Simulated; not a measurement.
# SiH4 (singlet): from Hartree-Fock to the top rungs at distance H1–H2 along a hydrogen transfer = 0.981 Å, cc-pVTZ

An exercise on one series of results from a longer session: the logs are not shown, and one member is left open.

Program: an electronic-structure code, Gaussian basis. Level of theory: cc-pVTZ, core rule «outside noble gas», up to 5 orbitals frozen. These are calculated values, not measurements.

To be run: UHF; CCSD(T) on RHF; CCSD(T) on UHF; BCCD(T) on RHF; CISD; CCSDT(Q) on RHF; CASSCF and NEVPT2, 8 electrons in 8 orbitals.

4 further runs of the same task are left out: 4 that didn't finish.

### The system

The geometry derives from fragments relaxed apart (PBE0/def2-TZVP) and kept rigid, so it is no stationary point. A hydrogen atom is moved between rigid fragments.

5 atoms, charge 0, spin multiplicity 1.

Atoms are counted from 1 here; the program's logs count them from 0.

Bond lengths: H2–Si3 1.535 Å, Si3–H4 1.526 Å, Si3–H5 1.526 Å. Angles: H2–Si3–H4 113.7°, H2–Si3–H5 113.7°, H4–Si3–H5 91.2°.

Set-up of the first run:

The input, in.yaml:

```yaml
crystal:
  periodic: [false, false, false]
  atoms:
    - {symbol: H, position_ang: [-2.427291, 0.054876, 0.000000]}
    - {symbol: H, position_ang: [-1.446291, 0.054876, 0.000000]}
    - {symbol: Si, position_ang: [0.088709, 0.054876, 0.000000]}
    - {symbol: H, position_ang: [0.700889, -0.819409, 1.090012]}
    - {symbol: H, position_ang: [0.700889, -0.819409, -1.090012]}
basis:
  gaussian: {orbitals: cc-pVTZ}
magnetization: {spin_polarized: true, initial_magnetization: 0}
hamiltonian: {xc: hf}
output: {orbitals: {seedname: orbitals}}
```

Launch:

```bash
dft run in.yaml --threads 1 --pin off --events-out ev --progress --plain --max-ram 2393MiB
```

Among the steps run: UHF; CCSD(T) on RHF; CCSD(T) on UHF; BCCD(T) on RHF; CISD; CCSDT(Q) on RHF; CASSCF and NEVPT2, 8 electrons in 8 orbitals.

One table of the session follows, with a row left open; its other results are not shown here.

| method | from RCCSDT(Q) (kJ/mol) |
| --- | --- |
| RHF | +540.1 |
| UHF | +482.9 |
| RMP2 | +120.6 |
| UMP2 | +133.2 |
| CISD | +62.1 |
| RCCSD | +23.7 |
| UCCSD | ? |
| RCCSD(T) | +4.6 |
| UCCSD(T) | +12.1 |
| BCCD(T) | +4.6 |
| RCCSDT | +1.0 |
| RCCSDT(Q) | 0 |
| CASSCF valence | +319.6 |
| NEVPT2 valence | +94.7 |

Estimate the missing values for UCCSD.

As computed: from RCCSDT(Q) (kJ/mol): +30.9. In the column «from RCCSDT(Q) (kJ/mol)» it lies between RCCSD (+23.7) and CISD (+62.1).

Time and hardware: 7 timed runs behind this (inputs of 5 atoms) took 2.3 s to 2.2 min of wall time each (median 9 s), on one thread of Arm Neoverse N1. Among them: BCCD(T)/cc-pVTZ, 3.7 s; CCSD(T)/cc-pVTZ (2 runs), 2.7 to 13 s each; CCSDT(Q)/cc-pVTZ, 2.2 min. Each time covers all that its run computed. The hosts were shared with other jobs. The program was a development build.
